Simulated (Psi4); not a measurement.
# C2H4Si (ethynylsilane) at MP2/2ZaPa-NR (fitted SCF)

Aim: the energy change on altering one bond length of C2H4Si (ethynylsilane) at MP2/2ZaPa-NR (fitted SCF), from 2 runs. 

The calculation is run with Psi4 1.11.

3 further runs of the same task are left out: 3 set aside as unsound or not needed.

## Step 1: The molecule

C2H4Si has 7 atoms, charge 0, and is taken as a singlet. As SMILES, `C#C[SiH3]`. The coordinates come from a PBE0-D4/def2-TZVP relaxation.

Bond lengths: C1–C2 1.206 Å, C2–Si3 1.823 Å, C1–H4 1.066 Å, Si3–H5 1.483 Å, Si3–H6 1.483 Å, Si3–H7 1.483 Å. Angles: C1–C2–Si3 180.0°, C2–C1–H4 180.0°, C2–Si3–H5 109.3°, C2–Si3–H6 109.3°, C2–Si3–H7 109.3°, H5–Si3–H6 109.6°, H5–Si3–H7 109.6°, H6–Si3–H7 109.6°.

## Step 2: The energy at MP2/2ZaPa-NR (fitted SCF)

The input, run.py:

```python
import psi4

psi4.set_memory(1600000000)
psi4.set_num_threads(1)
psi4.core.set_output_file('output.dat', False)

molecule = psi4.geometry("""
0 1
C     -0.580700    -1.871400     0.172200
C     -0.218500    -0.726500     0.062400
Si     0.329800     1.004300    -0.103800
H     -0.901000    -2.883500     0.269300
H     -0.094500     1.528300    -1.425000
H     -0.281700     1.818100     0.974900
H      1.807900     1.062900     0.004400
""")

psi4.set_options({
    'scf_type': 'df',
    'freeze_core': True,
    'mp2_type': 'conv',
})

E, wfn = psi4.energy('mp2/2ZaPa-NR', return_wfn=True)
print(f'total energy {E:.8f} hartree = {E * 27.211386:.5f} eV')
```

Launch:

```sh
$ python run.py
```

output.dat:

```text
[...]
  Running in c1 symmetry.
[...]
  Nuclear repulsion =   83.047890735857266
[...]
  Multiplicity = 1
[...]
  Nalpha       = 15
  Nbeta        = 15
[...]
    Number of basis functions: 87
[...]
   @DF-RHF iter   1:  -366.86364399274680   -9.75150e-01   3.60829e-03 ADIIS/DIIS
[...]
   @DF-RHF iter  10:  -366.94509128639498   -4.71800e-12   2.97312e-09 DIIS
[...]
    Orbital Energies [Eh]
    ---------------------
    Doubly Occupied:
       1A    -68.784752     2A    -11.254591     3A    -11.228398
       4A     -6.138413     5A     -4.244679     6A     -4.243694
       7A     -4.243694     8A     -1.033681     9A     -0.783944
      10A     -0.715302    11A     -0.559690    12A     -0.500456
      13A     -0.500434    14A     -0.405141    15A     -0.405138
[...]
  @DF-RHF Final Energy:  -366.94509128639498
   => Energetics <=
    Nuclear Repulsion Energy =             83.0478907358572656
    One-Electron Energy =                -669.9019519728511796
    Two-Electron Energy =                 219.9089699505989017
    Total Energy =                       -366.9450912863949270
[...]
 Multipole Moments:
 ------------------------------------------------------------------------------------
     Multipole            Electronic (a.u.)      Nuclear  (a.u.)        Total (a.u.)
 ------------------------------------------------------------------------------------
 L = 1.  Multiply by 2.5417464519 to convert [e a0] to [Debye]
 Dipole X            :         -0.5517112            0.4931733           -0.0585378
 Dipole Y            :         -1.7415710            1.5559807           -0.1855903
 Dipole Z            :          0.1675557           -0.1496803            0.0178754
 Magnitude           :                                                    0.1954225
[...]
	SCS-MP2 Total Energy (a.u.)        :  -367.30538554813756
	SOS-MP2 Total Energy (a.u.)        :  -367.30736563212298
	SCSN-MP2 Total Energy (a.u.)       :  -367.08177556183222
[...]
	SOS-PI-MP2 Total Energy (a.u.)     :  -367.33523288948669
[...]
	MP2 Total Energy (a.u.)            :  -367.30142538016673
[...]
```

Standard output:

```text
total energy -367.30142538 hartree = -9994.78086 eV
```

Run time: 3.9 s. Hardware: 1 thread of INTEL XEON PLATINUM 8581C at 2.10GHz (Emerald Rapids), shared host; peak memory 0.43 GiB.

## Step 3: The distorted shape

The input, c2h4si.json:

```json
{
  "schema_name": "qcschema_input",
  "schema_version": 1,
  "molecule": {
    "schema_name": "qcschema_molecule",
    "schema_version": 2,
    "symbols": ["C", "C", "Si", "H", "H", "H", "H"],
    "geometry": [-0.28845913, -4.6129443, -1.10151569, 0.39599967, -2.44939686, -1.30900762, 1.4321365, 0.82134111, -1.6230801, -0.89373841, -6.52553611, -0.91802328, 0.63032571, 1.8115576, -4.11978626, -0.53233585, 3.43571107, 1.842294, 4.22534069, 0.93207907, -1.41861173],
    "molecular_charge": 0,
    "molecular_multiplicity": 1
  },
  "driver": "energy",
  "model": {
    "method": "mp2",
    "basis": "2ZaPa-NR"
  },
  "keywords": {
    "scf_type": "df",
    "freeze_core": true,
    "mp2_type": "conv"
  }
}
```

Launch:

```sh
$ psi4 --qcschema c2h4si.json -n 1 --memory 1600MB
```

stdout:

```text
[...]
  Running in c1 symmetry.
[...]
  Nuclear repulsion =   80.436537165944600
[...]
  Multiplicity = 1
[...]
  Nalpha       = 15
  Nbeta        = 15
[...]
    Number of basis functions: 87
[...]
   @DF-RHF iter   1:  -366.71102915244791   -1.05054e+00   3.97319e-03 ADIIS/DIIS
[...]
   @DF-RHF iter  12:  -366.82249381231213   -8.75389e-12   6.55725e-09 DIIS
[...]
    Orbital Energies [Eh]
    ---------------------
    Doubly Occupied:
       1A    -68.849820     2A    -11.273793     3A    -11.246537
       4A     -6.194914     5A     -4.300996     6A     -4.300316
       7A     -4.299768     8A     -1.050157     9A     -0.794211
      10A     -0.724318    11A     -0.573473    12A     -0.523793
      13A     -0.438227    14A     -0.421800    15A     -0.347698
[...]
  @DF-RHF Final Energy:  -366.82249381231213
   => Energetics <=
    Nuclear Repulsion Energy =             80.4365371659445998
    One-Electron Energy =                -663.8384211573295488
    Two-Electron Energy =                 216.5793901790727887
    Total Energy =                       -366.8224938123121319
[...]
 Multipole Moments:
 ------------------------------------------------------------------------------------
     Multipole            Electronic (a.u.)      Nuclear  (a.u.)        Total (a.u.)
 ------------------------------------------------------------------------------------
 L = 1.  Multiply by 2.5417464519 to convert [e a0] to [Debye]
 Dipole X            :          0.1216820            0.1209372            0.2426191
 Dipole Y            :         -2.8509218            2.0513619           -0.7995599
 Dipole Z            :         -1.0897437            0.5069528           -0.5827909
 Magnitude           :                                                    1.0187273
[...]
	SCS-MP2 Total Energy (a.u.)        :  -367.19244354424347
	SOS-MP2 Total Energy (a.u.)        :  -367.19498064939853
	SCSN-MP2 Total Energy (a.u.)       :  -366.96038485861766
[...]
	SOS-PI-MP2 Total Energy (a.u.)     :  -367.22363348302059
[...]
	MP2 Total Energy (a.u.)            :  -367.18736933393330
[...]
```

The result, in JSON:

```text
{
 "driver": "energy",
 "model": {
  "method": "mp2",
  "basis": "2ZaPa-NR"
 },
 "success": true,
 "return_result": -367.1873693339333,
 "properties": {
  "calcinfo_nbasis": 87,
  "calcinfo_nmo": 87,
  "calcinfo_nalpha": 15,
  "calcinfo_nbeta": 15,
  "calcinfo_natom": 7,
  "nuclear_repulsion_energy": 80.4365371659446,
  "return_energy": -367.1873693339333,
  "scf_one_electron_energy": -663.8384211573295,
  "scf_two_electron_energy": 216.5793901790728,
  "scf_dipole_moment": [0.24261912947687042, -0.7995598612584085, -0.5827909051496681],
  "scf_total_energy": -366.82249381231213,
  "scf_iterations": 12,
  "mp2_same_spin_correlation_energy": -0.0783471854008587,
  "mp2_opposite_spin_correlation_energy": -0.28652833622031876,
  "mp2_singles_energy": 0.0,
  "mp2_doubles_energy": -0.3648755216211775,
  "mp2_correlation_energy": -0.36487552162117254,
  "mp2_total_energy": -367.1873693339333
 }
}
```

It took 3.9 s on 1 thread of INTEL XEON PLATINUM 8581C at 2.10GHz (Emerald Rapids), shared host; peak memory 0.43 GiB.

## Step 4: Results

At MP2/2ZaPa-NR (fitted SCF), 7 core orbitals frozen:

| quantity | value |
| --- | --- |
| first shape: total energy | -367.30143 Eh |
| first shape: HOMO energy (Hartree–Fock orbitals) | -11.02 eV |
| first shape: LUMO energy (Hartree–Fock orbitals) | 0.98 eV |
| first shape: HOMO–LUMO gap (Hartree–Fock orbitals) | 12.01 eV |
| first shape: correlation energy (7 core orbitals frozen) | -356.3 mEh |
| distorted shape: total energy | -367.18737 Eh |
| distorted shape: HOMO energy (Hartree–Fock orbitals) | -9.46 eV |
| distorted shape: LUMO energy (Hartree–Fock orbitals) | 0.34 eV |
| distorted shape: HOMO–LUMO gap (Hartree–Fock orbitals) | 9.80 eV |
| distorted shape: correlation energy (7 core orbitals frozen) | -364.9 mEh |
| energy change with the Si3–H6 bond stretched from 1.483 to 2.521 Å | 3.104 eV |

What this shows: One bond (distorted shape) is far stretched, which a spin-restricted single reference describes badly; perturbation theory on it can break down and give far too much correlation. With the Si3–H6 bond stretched from 1.483 to 2.521 Å the energy rises by 3.10 eV (299 kJ/mol). The first shape isn't relaxed at this level, so the change isn't measured from a minimum. A restricted reference can't describe the breaking bond well at this length.
